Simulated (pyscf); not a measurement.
This saddle point was located with ωB97X-D3(BJ)/def2-SVP in PySCF.

```xyz
14

O      0.0376    -0.0550     1.1744
Hf    -1.3094    -0.4002    -0.4111
O     -0.7079    -0.8923    -2.1691
O     -3.0294     0.4557    -0.4162
Cl    -1.8618    -2.5443     0.4840
H      0.7736     0.0840     2.1178
H     -0.5809    -1.3434    -3.0018
H     -3.9718     0.6114    -0.4491
O     -0.2463     1.5504    -0.5224
Si     0.7667     1.4943     0.9715
H     -0.2706     2.2855    -1.1418
H      1.4501     0.8383     2.4777
H      0.2378     2.6835     1.6803
H      2.1134     1.6334     0.3693
```
Charge 0, spin multiplicity 1.

Surface: singlet, charge 0. Lowest wavenumbers (cm⁻¹): 1548i, 20, 50, 93, 143.

Which two sides does it connect, and which bonds change?

silanol (HO–SiH₃) + HO–Hf(OH)(OH)–Cl ⇌ HO–SiH₂–O–Hf(OH)(OH)–Cl + hydrogen (H₂), a multi-bond step read from left to right: H–O, Hf–O, H–Si broken and Hf–O, H–H, O–Si formed. At ωB97M-D3(BJ)/def2-TZVP it lies +0.52 eV from the left side and +1.63 eV from the right (each side as separated species at their lowest minima found). On the reactant side the descent ends in an adduct with a Hf–O, O–Si contact, 0.77 eV under the separated species and 1.09 eV under the saddle at ωB97X-D3(BJ)/def2-TZVP. On the product side the descent ends in an adduct with a Hf–O, Hf–Si contact, 0.05 eV under the separated species and 1.74 eV under the saddle at ωB97X-D3(BJ)/def2-TZVP. What is counted as formed (Hf–O, O–Si) is already present as a longer contact in the reactant adduct; forming that adduct is a step of its own. What is counted as broken (Hf–O) persists as a dative contact inside the product molecule, also after hydrogen has left. At the saddle there is also a short H–Si contact that neither side keeps. At ωB97X-D3(BJ)/def2-TZVP the barrier from the zero used here is 0.31 eV. HO–SiH₂–O–Hf(OH)(OH)–Cl is closed into a ring by a dative Hf–O contact from its silanol oxygen, which also brings Si close to Hf without a bond between them. One saddle was located; it need not be the lowest between these sides. Elements past Kr carry the def2 core potentials, without spin-orbit coupling.
